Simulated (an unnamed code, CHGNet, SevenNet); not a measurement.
SrMoO4 (I4₁/a, No. 88): properties by level of theory

| level (code) | lattice parameter a (Å) | c axis length (Å) |
|---|---|---|
| CHGNet 0.3.0 | 5.488 | 12.155 |
| CHGNet-r²SCAN | ___ | ___ |
| SevenNet-0 | 5.482 | 12.224 |
| SevenNet-l3i5 | 5.487 | 12.194 |
| PBEsol (unnamed code) | ___ | ___ |
| r²SCAN (unnamed code) | ___ | ___ |

### Question
What belongs in the gaps?

### Answer

- CHGNet-r²SCAN, lattice parameter a (Å): 5.418
- CHGNet-r²SCAN, c axis length (Å): 11.930
- PBEsol (unnamed code), lattice parameter a (Å): 5.382
- PBEsol (unnamed code), c axis length (Å): 11.903
- r²SCAN (unnamed code), lattice parameter a (Å): 5.411
- r²SCAN (unnamed code), c axis length (Å): 11.986

The unnamed code's density-functional and Hartree–Fock values are scalar-relativistic unless marked +SOC, with PAW data made under PBE.

Static lattice: no zero-point or thermal effects.
